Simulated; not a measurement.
# How the smallest direct gap on the k points sampled of zinc-blende GaSb moves with the method

No measured gap is used here.

r²SCANh is at its own relaxed cell (28.59 Å³/atom), the other levels at the measured cell (28.32 Å³/atom).

Task: Put these levels in order of the smallest direct gap on the k points sampled that they give for zinc-blende GaSb, smallest first: Hartree–Fock, PBE, PBE0, r²SCAN+SOC, r²SCANh.

Result: PBE (0.11 eV), r²SCAN+SOC (0.33 eV), r²SCANh (0.90 eV), PBE0 (1.44 eV), Hartree–Fock (6.54 eV)

At these levels the smallest gap is indirect and lower: Hartree–Fock 6.01 eV. Computed values are for a static lattice. Spin–orbit coupling is included only where a level's name says +SOC; with heavier elements it mostly lowers gaps and can invert bands.  Values are at the measured cell; r²SCANh at the level's own relaxed cell. Cutoffs and k meshes differ between the levels. The program's density-functional and Hartree–Fock values are scalar-relativistic unless marked +SOC, with PAW data made under PBE.
